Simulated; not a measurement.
C$_{6}$H$_{10}$, SMILES `CC1CC=CC1`, relaxed with RKS PBE-D4/def2-SVP from a rough embedded geometry. The force threshold is 0.03 eV/Å; the program also tests the step.

The species carries charge 0 and has multiplicity 1.

Start:

```xyz
16

C    -0.916    1.097    1.236
C    -0.340    0.618   -0.090
C     1.195    0.451   -0.043
C     1.444   -0.880   -0.683
C     0.324   -1.533   -0.933
C    -0.889   -0.764   -0.510
H    -0.501    2.067    1.505
H    -0.682    0.390    2.029
H    -1.998    1.195    1.170
H    -0.594    1.350   -0.863
H     1.712    1.255   -0.570
H     1.561    0.448    0.987
H     2.444   -1.229   -0.878
H     0.241   -2.513   -1.371
H    -1.379   -1.266    0.330
H    -1.621   -0.687   -1.316
```

Q: By how much does the energy fall, and how many steps does the optimiser take? (Estimate.)

A: The calculation gave: 0.15 eV, in 9 steps.

Q: Which bonds change most? (An estimate is asked.)

A: The calculation gave: C4–C5 from 1.320 to 1.348 Å; C4–H13 from 1.077 to 1.101 Å; C5–H14 from 1.077 to 1.101 Å; C3–H12 from 1.094 to 1.117 Å.

Q: Give the relaxed structure. (Best estimate.)

A: the program gave:
```xyz
16

C    -0.971    1.215    1.177
C    -0.323    0.572   -0.046
C     1.215    0.376    0.051
C     1.466   -0.843   -0.803
C     0.322   -1.510   -1.059
C    -0.866   -0.836   -0.414
H    -0.549    2.220    1.381
H    -0.813    0.595    2.085
H    -2.066    1.336    1.041
H    -0.505    1.223   -0.930
H     1.782    1.275   -0.273
H     1.530    0.181    1.105
H     2.469   -1.161   -1.126
H     0.252   -2.454   -1.621
H    -1.179   -1.398    0.499
H    -1.764   -0.791   -1.067
```
